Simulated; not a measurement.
The same path of AlClH + FH (5 atoms, charge 0, multiplicity 2) was run twice with different band settings.

Level of theory: UKS revPBE-D4/cc-pVDZ.

Relaxed end points:

```xyz
5
Properties=species:S:1:pos:R:3
Al 0.342 0.000 -0.034
H 0.325 0.000 2.698
Cl 1.724 0.000 -1.726
H -1.217 0.000 -0.478
F -0.594 0.000 2.484
```

```xyz
5
Properties=species:S:1:pos:R:3
Al -0.340 0.737 -0.049
H 0.799 -0.275 1.669
Cl 1.709 -0.262 -0.130
H -1.517 -0.274 -0.530
F -0.070 0.074 1.984
```

Common settings: movable images 5; climbing image yes; spring 5.0 eV/Å²; optimiser quadratic models (default); start path through a guess of the saddle point; iteration limit 60; end points relaxed.

| run | force threshold |
| --- | --- |
| 1 | 0.05 eV/Å |
| 2 | 0.2 eV/Å |

(1) What does each run give, and how far can it be trusted?

Results:

(1) Run 1: converged after 60 iterations, highest image 0.000 eV above the first end. The highest image is an end point: on this band no image between the ends rises above it.
Run 2: converged after 15 iterations, highest image 0.000 eV above the first end. The highest image is an end point: on this band no image between the ends rises above it.

Wall time of the runs: revPBE-D4/cc-pVDZ vibrational analysis, 35 s; revPBE-D4/cc-pVDZ relaxation (2 runs, 5 atoms), 55 to 58 s each; revPBE-D4/cc-pVDZ path search (2 runs, 5 atoms), 2.7 to 9.8 min each. They ran on one thread of Arm Neoverse V2. Each time covers all that its run computed. The hosts were shared, and the program was a development build.
